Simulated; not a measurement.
Job for the program: R-PBE/def2-TZVPPD on SiH4 (SMILES [SiH4]) with ghost functions. Files ending in .json are basis or fitting sets from the Basis Set Exchange.

Input:
```yaml
crystal:
  periodic: [false, false, false]
  atoms:
    - {symbol: Si, position_ang: [0.04874445, 0.00566945, 0.02378797]}
    - {symbol: H, position_ang: [0.53973453, -1.38819971, 0.05790655]}
    - {symbol: H, position_ang: [0.06935450, 0.50378241, -1.37126734]}
    - {symbol: H, position_ang: [0.92632966, 0.86328202, 0.85211315]}
    - {symbol: H, position_ang: [-1.33320496, 0.06924721, 0.54633631]}
basis:
  gaussian:
    orbitals: def2-TZVPPD.json
    ghost_atoms:
      - {symbol: Si, position_ang: [0.13680163, 1.01731671, 4.02224393]}
      - {symbol: Cl, position_ang: [0.02365325, -1.00042263, 3.58067624]}
      - {symbol: H, position_ang: [-0.86006009, 1.73101023, 3.20238524]}
      - {symbol: H, position_ang: [1.49957414, 1.48765573, 3.71076868]}
      - {symbol: H, position_ang: [-0.15494292, 1.18848853, 5.45893381]}
hamiltonian:
  xc: {name: PBE}
scf: {lower_state_search: off}
```

Program output:

```
Functional definition: PBE
[...]
these checks for a lower state are left out or cut short: stability, starts, cluster_reference, orbital_swaps, neighbouring_geometries, increment
integrals: 0.23 GiB planned
1322 factors; their error is unknown
mean field: 1.36 GiB planned
mean field evaluation 1: about -7937.3014 eV, gradient 1.4e1 eV
mean field evaluation 2: about -7937.9169 eV, gradient 8.1e0 eV
mean field evaluation 4: about -7938.1657 eV, gradient 1.4e-1 eV
mean field evaluation 8: about -7938.1526 eV, gradient 2.7e-1 eV
mean field -7938.15265961 eV, -291.7217295677 hartree, gradient 8.7e-6 eV, S^2 0.000000; 0 other end points of the search recorded, 0 dependent functions left out
reference -7938.15270000 eV, -291.7217310518 hartree; 9, 9 occupied and 257, 257 virtual orbitals, 1322 factors
Total energy: -7938.15270000 eV, -291.7217310518 hartree
Checks for a lower state left out: stability, starts, cluster_reference, orbital_swaps, neighbouring_geometries, increment
```

The run converged.

Cost: roughly 2.7 core-seconds.
